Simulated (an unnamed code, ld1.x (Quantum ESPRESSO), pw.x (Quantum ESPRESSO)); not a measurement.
**From atom to crystal: RRKJ potential for curium**

ld1.x (Quantum ESPRESSO) 7.5 input, shortened:

```
&input
   title='Cm', zed=96., rel=1, dft='PBE', iswitch=3,
   config='[Rn] 5f7 6d1 7s2 7p0'
 /
 &inputp
   pseudotype=2, tm=.false., rho0=0.02, lloc=0,
   nlcc=.false.
 /
4
7P  2  1   0.00   0.00  3.70  3.70  0.0
6D  3  2   1.00   0.00  3.75  3.75  0.0
5F  4  3   7.00   0.00  1.65  1.65  0.0
7S  1  0   2.00   0.00  2.80  2.80  0.0
 &test
   configts(1)='5f7 6d1 7s2 7p0'
 /
```

Crystal test: bcc Cm in pw.x 7.5, no spin, 12³ k-points, Fermi–Dirac smearing 0.01 Ry, cutoffs 135/540 Ry. The reference is all-electron LAPW (unnamed code) with the same functional, mesh and smearing; V0 and B0 come from Birch–Murnaghan fits to the pressures at five volumes. Errors are pseudo minus all-electron; Δ is the rms difference of the E(V) curves that follow from these fits, minima aligned, over ±6 % about the mean V0. Mesh and smearing are coarse, so the numbers serve the comparison and aren't converged zero-temperature values; the lattice is a test structure that the element need not adopt. Spin polarisation and strong correlation are left out, which matters for this element.

The all-electron pressure does not pass through zero within these volumes, so pressures are compared.

Question: How far does the potential miss the all-electron equation of state?

Answer: mean pressure error (GPa): +1.02. The largest radius (3.75 bohr) exceeds half the bond length (3.20 bohr), so the spheres overlap, which is one possible source of error among others.

| V (Å³/atom) | P all-electron (GPa) | P pseudo (GPa) |
| --- | --- | --- |
| 28.474 | -12.71 | -11.37 |
| 29.224 | -12.40 | -11.23 |
| 29.973 | -12.09 | -11.08 |
| 30.722 | -11.78 | -10.92 |
| 31.472 | -11.48 | -10.76 |

Question: At the middle volume, how do free energy and pressure move when the wave cutoff is lowered (ecutrho kept at four times it)?

Answer:

```
cutoff (Ry)  shift of F (meV/atom)  shift of P (GPa)
         61                +3528.7           -152.97
         81                  +47.7             -0.59
        108                   +5.4             -0.32
```

Input at the middle volume:

```
&control
  calculation='scf', prefix='x', pseudo_dir='./', outdir='./tmp', tstress=.true., disk_io='none'
/
&system
  ibrav=0, nat=1, ntyp=1, ecutwfc=135, ecutrho=540, nbnd=12,
  occupations='smearing', smearing='fd', degauss=0.01
/
&electrons
  conv_thr=1e-09, mixing_beta=0.4, electron_maxstep=70
/
ATOMIC_SPECIES
Cm 1.0 Cm.UPF
CELL_PARAMETERS angstrom
  -1.95684641 1.95684641 1.95684641
  1.95684641 -1.95684641 1.95684641
  1.95684641 1.95684641 -1.95684641
ATOMIC_POSITIONS crystal
Cm 0.0000 0.0000 0.0000
K_POINTS automatic
12 12 12 0 0 0
```

```bash
pw.x < Cm.scf.in > Cm.scf.out
```

Lines of the output:

```
Message from routine setup:
     using ibrav=0 with symmetry is DISCOURAGED, use correct ibrav instead
     lattice parameter (alat)  =       6.4050  a.u.
     unit-cell volume          =     202.2678 (a.u.)^3
     number of electrons       =        10.00
     number of Kohn-Sham states=           12
     kinetic-energy cutoff     =     135.0000  Ry
     charge density cutoff     =     540.0000  Ry
     scf convergence threshold =      1.0E-09
     Exchange-correlation= PBE
     number of k points=    72  Fermi-Dirac smearing, width (Ry)=  0.0100
     iteration #  1     ecut=   135.00 Ry     beta= 0.40
     total energy              =     -52.86946468 Ry
     estimated scf accuracy    <       0.07092404 Ry
     iteration #  2     ecut=   135.00 Ry     beta= 0.40
     total energy              =     -52.86612012 Ry
     estimated scf accuracy    <       0.33014034 Ry
     iteration #  3     ecut=   135.00 Ry     beta= 0.40
     total energy              =     -52.89925493 Ry
     estimated scf accuracy    <       0.00176314 Ry
     iteration #  4     ecut=   135.00 Ry     beta= 0.40
     total energy              =     -52.89940026 Ry
     estimated scf accuracy    <       0.00189528 Ry
     iteration #  5     ecut=   135.00 Ry     beta= 0.40
     negative rho (up, down):  4.282E-05 0.000E+00
     total energy              =     -52.89765555 Ry
     estimated scf accuracy    <       0.00144010 Ry
     iteration #  6     ecut=   135.00 Ry     beta= 0.40
     negative rho (up, down):  9.025E-08 0.000E+00
     total energy              =     -52.89341675 Ry
     estimated scf accuracy    <       0.04971936 Ry
     iteration #  7     ecut=   135.00 Ry     beta= 0.40
     total energy              =     -52.90093154 Ry
     estimated scf accuracy    <       0.00262352 Ry
     iteration #  8     ecut=   135.00 Ry     beta= 0.40
     total energy              =     -52.89127308 Ry
     estimated scf accuracy    <       0.06830761 Ry
     [... 2 iterations left out ...]
     iteration # 11     ecut=   135.00 Ry     beta= 0.40
     total energy              =     -52.90024431 Ry
     estimated scf accuracy    <       0.00025109 Ry
     iteration # 12     ecut=   135.00 Ry     beta= 0.40
     total energy              =     -52.90025395 Ry
     estimated scf accuracy    <       0.00001777 Ry
     iteration # 13     ecut=   135.00 Ry     beta= 0.40
     total energy              =     -52.90026888 Ry
     estimated scf accuracy    <       0.00000974 Ry
     iteration # 14     ecut=   135.00 Ry     beta= 0.40
     total energy              =     -52.90026083 Ry
     estimated scf accuracy    <       0.00000773 Ry
     iteration # 15     ecut=   135.00 Ry     beta= 0.40
     total energy              =     -52.90026875 Ry
     estimated scf accuracy    <       0.00000009 Ry
     iteration # 16     ecut=   135.00 Ry     beta= 0.40
     total energy              =     -52.90026876 Ry
     estimated scf accuracy    <       0.00000001 Ry
     iteration # 17     ecut=   135.00 Ry     beta= 0.40
     total energy              =     -52.90026877 Ry
     estimated scf accuracy    <          3.6E-09 Ry
     iteration # 18     ecut=   135.00 Ry     beta= 0.40
     the Fermi energy is     9.3207 ev
!    total energy              =     -52.90026877 Ry
     estimated scf accuracy    <          5.2E-10 Ry
     smearing contrib. (-TS)   =      -0.05486230 Ry
     The total energy is F=E-TS. E is the sum of the following terms:
     one-electron contribution =      -6.81132310 Ry
     hartree contribution      =      12.92782245 Ry
     xc contribution           =      -9.75519760 Ry
     ewald contribution        =     -49.20670822 Ry
     convergence has been achieved in  18 iterations
          total   stress  (Ry/bohr**3)                   (kbar)     P=     -110.83
     Message from routine punch:
     Nothing written, as per user request (disk_io='none')
```

The run at the middle volume (72 k-points, 18 iterations) took about 60 s on one core of a shared host (Intel(R) Xeon(R) 6975P-C, 192 threads, 378 GiB, load 57).
